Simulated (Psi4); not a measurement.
Dimer: H2O (SMILES O) (first 3 atoms) with CH4O (SMILES CO); geometry from B3LYP-D3(BJ)/def2-TZVP, rigid monomers moved along the line of their centres of mass till H3···O5 is 3.40 Å.
(charge 0, multiplicity 1):
```json
[
 {"atom": "O", "x (Å)": "-0.1137", "y (Å)": "0.0485", "z (Å)": "-0.3098"},
 {"atom": "H", "x (Å)": "0.6602", "y (Å)": "-0.1621", "z (Å)": "-0.8404"},
 {"atom": "H", "x (Å)": "0.0978", "y (Å)": "-0.2565", "z (Å)": "0.5888"},
 {"atom": "C", "x (Å)": "0.3842", "y (Å)": "0.7927", "z (Å)": "4.5554"},
 {"atom": "O", "x (Å)": "0.5171", "y (Å)": "-0.4967", "z (Å)": "3.9525"},
 {"atom": "H", "x (Å)": "-0.6034", "y (Å)": "1.2239", "z (Å)": "4.3722"},
 {"atom": "H", "x (Å)": "1.1328", "y (Å)": "1.4312", "z (Å)": "4.0915"},
 {"atom": "H", "x (Å)": "0.5720", "y (Å)": "0.7489", "z (Å)": "5.6316"},
 {"atom": "H", "x (Å)": "-0.1489", "y (Å)": "-1.0861", "z (Å)": "4.3212"}
]
```

The numbers are results of SAPT0/jun-cc-pV(D+d)Z (Psi4 1.11), not measurements.

**Question.** Give the four SAPT terms and the total, and say what mostly holds the pair together.

**Answer.** electrostatics -6.7, exchange 0.1, induction -0.3, dispersion -0.5, total -7.3 kJ/mol; the largest attraction is electrostatics.
